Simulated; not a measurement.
**Na+ + HF (NaHF+): an exchange reaction of three atoms**

Aim: map the energy of Na+ + HF (the system Na + FH), charge +1 over two coordinates, and find its wells, ridges and stiffness.

Program: an electronic-structure code. Level of theory: RKS wB97X-V/aug-cc-pVTZ. These are calculated values, not measurements.

### Step 1. Reference run: HF, relaxed

input.yaml reads:

```yaml
crystal:
  periodic: [false, false, false]
  atoms:
    - { symbol: H, position_ang: [0.0, 0.0, 0.0] }
    - { symbol: F, position_ang: [0.91, 0.0, 0.0] }
basis:
  gaussian: { orbitals: aug-cc-pVTZ }
hamiltonian:
  xc: { name: wB97X-V }
output:
  forces: true
relax:
  f_tol: 0.003
  max_steps: 120
```

The run is started by

```bash
> dft run input.yaml --threads 1 --pin off --max-ram 2560MiB --backend cpu --events-out ev --progress --plain --runs-dir out
```

Log (excerpt; [...] marks lines left out):

```text
Warning: RAYON_NUM_THREADS=1 ignored (pool sized by the plan → 1); use --threads N
[...]
Functional definition: wB97X-V
[...]
      + integral(e_c_pw_opposite_spin*poly(b97_u_opposite, cos0, cos1)) + vv10(b, c)
270 factors; their error is unknown
96 factors; integrals over basis functions are off by at most 3.3e-5 eV
[...]
mean field -2733.41335669 eV, -100.4510880843 hartree, gradient 2.0e-5 eV, S^2 0.000000; 0 other end points of the search recorded, 0 dependent functions left out
[...]
reference -2733.41335515 eV, -100.4510880277 hartree; 5, 5 occupied and 64, 64 virtual orbitals, 270 factors
relax step   1: F+E_penalty+E_count = -2733.41335669 eV  Δ(F+E_penalty+E_count) = +0.000e0 eV  max|allowed force component| = 7.648e-1 eV/Å  Δτ_max = 0.0000 Å  (23 SCF iters, accepted)
[...]
relax step   3: F+E_penalty+E_count = -2733.41796430 eV  Δ(F+E_penalty+E_count) = -1.701e-4 eV  max|allowed force component| = 4.342e-3 eV/Å  Δτ_max = 0.0012 Å  (28 SCF iters, accepted)
[...]
relax step   4: F+E_penalty+E_count = -2733.41796446 eV  Δ(F+E_penalty+E_count) = -1.574e-7 eV  max|allowed force component| = 2.356e-5 eV/Å  Δτ_max = 0.0000 Å  (18 SCF iters, accepted)
270 factors; their error is unknown
96 factors; integrals over basis functions are off by at most 3.4e-5 eV
mean field -2733.41796446 eV, -100.4512574165 hartree, gradient 2.3e-5 eV, S^2 0.000000; 1 other end points of the search recorded, 0 dependent functions left out
[...]
reference -2733.41796292 eV, -100.4512573600 hartree; 5, 5 occupied and 64, 64 virtual orbitals, 270 factors
Total energy: -2733.41796292 eV, -100.4512573600 hartree
Atom 0 at    -0.006114     0.000000     0.000000 Å, force    -0.000024     0.000000     0.000000 eV/Å
Atom 1 at     0.916114    -0.000000    -0.000000 Å, force     0.000024    -0.000000     0.000000 eV/Å
Dipole moment:    -0.377080     0.000000    -0.000000 e Å
```

Wall time 6.1 s (1 thread of Arm Neoverse V1, shared host); peak memory 0.1 GiB.

Step by step:

```tsv
step	energy from step 1 (eV)	largest force component (eV/Å)
1	0.0000	0.7648
2	-0.0044	0.1436
3	-0.0046	0.0043
4	-0.0046	0.0000
```

The bond:

```tsv
bond	before (Å)	after (Å)	change (Å)
H1–F2	0.910	0.922	+0.012
```

### Step 2. Plan of the scan

First coordinate, distance Na1–H2: 10 values from 1.576 to 3.176 Å. Second coordinate, distance H2–F3: 10 values from 0.728 to 2.328 Å.

Nothing else is relaxed (the angle Na1–H2–F3 is fixed at 180 degrees). Energies count from Na with charge +1 far from the relaxed HF (each part in its own basis).

Below, 3 of the grid's runs; all are launched alike.

### Step 3. The run at distance Na1–H2 = 3.176 Å, distance H2–F3 = 2.328 Å

input.yaml reads:

```yaml
crystal:
  periodic: [false, false, false]
  atoms:
    - { symbol: Na, position_ang: [-3.176, 0.0, 0.0] }
    - { symbol: H, position_ang: [0.0, 0.0, 0.0] }
    - { symbol: F, position_ang: [2.328, 0.0, 0.0] }
total_charge: 1
basis:
  gaussian: { orbitals: aug-cc-pVTZ }
hamiltonian:
  xc: { name: wB97X-V }
output:
  forces: true
```

The run is started by

```bash
> dft run input.yaml --threads 1 --pin off --max-ram 2560MiB --backend cpu --events-out ev --progress --plain --runs-dir out
```

Log (excerpt; [...] marks lines left out):

```text
Warning: RAYON_NUM_THREADS=1 ignored (pool sized by the plan → 1); use --threads N
[...]
[... 1 set-up line as earlier in the session ...]
[...]
      + integral(e_c_pw_opposite_spin*poly(b97_u_opposite, cos0, cos1)) + vv10(b, c)
585 factors; their error is unknown
211 factors; integrals over basis functions are off by at most 9.9e-5 eV
[...]
mean field -7135.38891911 eV, -262.2207062368 hartree, gradient 1.4e-5 eV, S^2 0.000000; 0 other end points of the search recorded, 0 dependent functions left out
[...]
reference -7135.38891711 eV, -262.2207061634 hartree; 10, 10 occupied and 109, 109 virtual orbitals, 585 factors
Total energy: -7135.38891711 eV, -262.2207061634 hartree
Atom 0 at    -3.176000     0.000000     0.000000 Å, force    -0.247772    -0.000000     0.000000 eV/Å
Atom 1 at     0.000000     0.000000     0.000000 Å, force     3.274766     0.000000    -0.000000 eV/Å
Atom 2 at     2.328000     0.000000     0.000000 Å, force    -3.026994    -0.000000    -0.000000 eV/Å
Dipole moment:    -3.018969    -0.000000    -0.000000 e Å
```

It took 9 s on 1 thread of Arm Neoverse V1, shared host; peak memory 0.21 GiB.

That is 7.8 eV from the zero.

### Step 4. The run at distance Na1–H2 = 3.176 Å, distance H2–F3 = 0.954 Å

Edit input.yaml of step 3 so:

```diff
@@ -5,3 +5,3 @@
     - { symbol: H, position_ang: [0.0, 0.0, 0.0] }
-    - { symbol: F, position_ang: [2.328, 0.0, 0.0] }
+    - { symbol: F, position_ang: [0.954, 0.0, 0.0] }
 total_charge: 1
```

The run is started by

```bash
> dft run input.yaml --threads 1 --pin off --max-ram 2560MiB --backend cpu --events-out ev --progress --plain --runs-dir out
```

Log (excerpt; [...] marks lines left out):

```text
Warning: RAYON_NUM_THREADS=1 ignored (pool sized by the plan → 1); use --threads N
[...]
[... 1 set-up line as earlier in the session ...]
[...]
      + integral(e_c_pw_opposite_spin*poly(b97_u_opposite, cos0, cos1)) + vv10(b, c)
585 factors; their error is unknown
211 factors; integrals over basis functions are off by at most 9.1e-5 eV
[...]
mean field -7142.70320110 eV, -262.4895011422 hartree, gradient 2.6e-5 eV, S^2 0.000000; 0 other end points of the search recorded, 0 dependent functions left out
[...]
reference -7142.70319953 eV, -262.4895010846 hartree; 10, 10 occupied and 109, 109 virtual orbitals, 585 factors
Total energy: -7142.70319953 eV, -262.4895010846 hartree
Atom 0 at    -3.176000     0.000000     0.000000 Å, force    -0.227584     0.000000     0.000000 eV/Å
Atom 1 at     0.000000     0.000000     0.000000 Å, force     2.188708     0.000000    -0.000000 eV/Å
Atom 2 at     0.954000     0.000000     0.000000 Å, force    -1.961125    -0.000000    -0.000000 eV/Å
Dipole moment:    -2.237794    -0.000000    -0.000000 e Å
```

Run time: 6.8 s. Hardware: 1 thread of Arm Neoverse V1, shared host; peak memory 0.21 GiB.

On the map this point reads 0.46 eV.

### Step 5. The run at distance Na1–H2 = 1.960 Å, distance H2–F3 = 1.112 Å

input.yaml reads:

```yaml
crystal:
  periodic: [false, false, false]
  atoms:
    - { symbol: Na, position_ang: [-1.96, 0.0, 0.0] }
    - { symbol: H, position_ang: [0.0, 0.0, 0.0] }
    - { symbol: F, position_ang: [1.112, 0.0, 0.0] }
total_charge: 1
basis:
  gaussian: { orbitals: aug-cc-pVTZ }
hamiltonian:
  xc: { name: wB97X-V }
output:
  forces: true
```

The run is started by

```bash
> dft run input.yaml --threads 1 --pin off --max-ram 2560MiB --backend cpu --events-out ev --progress --plain --runs-dir out
```

Log (excerpt; [...] marks lines left out):

```text
Warning: RAYON_NUM_THREADS=1 ignored (pool sized by the plan → 1); use --threads N
[...]
[... 1 set-up line as earlier in the session ...]
[...]
      + integral(e_c_pw_opposite_spin*poly(b97_u_opposite, cos0, cos1)) + vv10(b, c)
585 factors; their error is unknown
211 factors; integrals over basis functions are off by at most 5.9e-5 eV
[...]
mean field -7141.40360548 eV, -262.4417418841 hartree, gradient 4.5e-5 eV, S^2 0.000000; 0 other end points of the search recorded, 0 dependent functions left out
[...]
reference -7141.40360402 eV, -262.4417418305 hartree; 10, 10 occupied and 109, 109 virtual orbitals, 585 factors
Total energy: -7141.40360402 eV, -262.4417418305 hartree
Atom 0 at    -1.960000     0.000000     0.000000 Å, force    -1.031121    -0.000000    -0.000000 eV/Å
Atom 1 at     0.000000     0.000000     0.000000 Å, force     7.514562     0.000000    -0.000000 eV/Å
Atom 2 at     1.112000     0.000000     0.000000 Å, force    -6.483441     0.000000    -0.000000 eV/Å
Dipole moment:    -1.668212     0.000000    -0.000000 e Å
```

Wall time 7.2 s (1 thread of Arm Neoverse V1, shared host); peak memory 0.21 GiB.

Energy on the map's scale: 1.8 eV.

### Step 6. The map

100 points were computed. Energies in eV, from Na with charge +1 far from the relaxed HF (each part in its own basis):

```
distance H2–F3 (Å) ↓, distance Na1–H2 (Å) →  1.576  1.668  1.802  1.960  2.134  2.321  2.520  2.730  2.949  3.176
                                      2.328    9.2    8.9    8.6    8.4    8.2    8.1    8.0    7.9    7.8    7.8
                                      2.101    8.4    8.1    7.9    7.6    7.5    7.3    7.2    7.1    7.1    7.0
                                      1.882    7.5    7.2    6.9    6.7    6.5    6.4    6.3    6.2    6.1    6.1
                                      1.672    6.3    6.1    5.8    5.6    5.4    5.3    5.2    5.1    5.0    5.0
                                      1.473    5.0    4.8    4.5    4.3    4.2    4.0    3.9    3.8    3.8    3.7
                                      1.286    3.7    3.4    3.2    3.0    2.8    2.7    2.6    2.5    2.5    2.4
                                      1.112    2.4    2.2    2.0    1.8    1.6    1.5    1.4    1.3    1.2    1.2
                                      0.954    1.6    1.4    1.2    1.0    0.9    0.7    0.7    0.6    0.5    0.5
                                      0.820    1.9    1.7    1.5    1.3    1.2    1.1    1.0    0.9    0.9    0.8
                                      0.728    3.3    3.1    2.9    2.7    2.6    2.5    2.4    2.4    2.3    2.3
```

The largest force on an atom (eV/Å) at each point:

```csv
"distance H2–F3 (Å) ↓, distance Na1–H2 (Å) →",1.576,1.668,1.802,1.960,2.134,2.321,2.520,2.730,2.949,3.176
2.328,6.3,5.5,4.7,4.2,3.8,3.5,3.4,3.3,3.3,3.3
2.101,7.0,6.3,5.5,5.0,4.6,4.4,4.2,4.1,4.1,4.1
1.882,8.0,7.2,6.5,5.9,5.6,5.3,5.2,5.1,5.1,5.0
1.672,9.0,8.3,7.5,7.0,6.6,6.4,6.2,6.2,6.1,6.1
1.473,9.9,9.2,8.5,8.0,7.6,7.4,7.2,7.1,7.1,7.0
1.286,10.3,9.7,9.0,8.4,8.1,7.9,7.7,7.6,7.5,7.5
1.112,9.4,8.7,8.0,7.5,7.2,6.9,6.8,6.7,6.6,6.5
0.954,5.0,4.3,3.7,3.2,2.8,2.6,2.4,2.3,2.3,2.2
0.820,8.2,8.3,8.4,8.4,8.5,8.6,8.6,8.6,8.7,8.7
0.728,24.1,24.2,24.2,24.3,24.4,24.5,24.5,24.5,24.6,24.6
```

### Step 7. What came out

```
                       quantity                                                                                                                                               value
                   lowest point                                                                                        distance Na1–H2 = 3.176 Å, distance H2–F3 = 0.954 Å, 0.46 eV
         highest computed point                                                                        distance Na1–H2 = 1.576 Å, distance H2–F3 = 2.328 Å, 8.7 eV above the lowest
largest force on an atom (eV/Å)  2.2 at distance Na1–H2 = 3.176 Å, distance H2–F3 = 0.954 Å to 24.6 at distance Na1–H2 = 3.176 Å, distance H2–F3 = 0.728 Å; 2.2 at the lowest point
        time for the whole task                                                                                                                     12 min on 1 thread, shared host
```

The lowest computed point is at distance Na1–H2 = 3.176 Å, distance H2–F3 = 0.954 Å, 0.46 eV from Na with charge +1 far from the relaxed HF (each part in its own basis). It lies at the edge of the scanned range, so the true minimum may lie outside. The highest computed point, distance Na1–H2 = 1.576 Å, distance H2–F3 = 2.328 Å, lies 8.7 eV above the lowest. The reference is spin-restricted, so regions with a bond pulled apart lie too high.
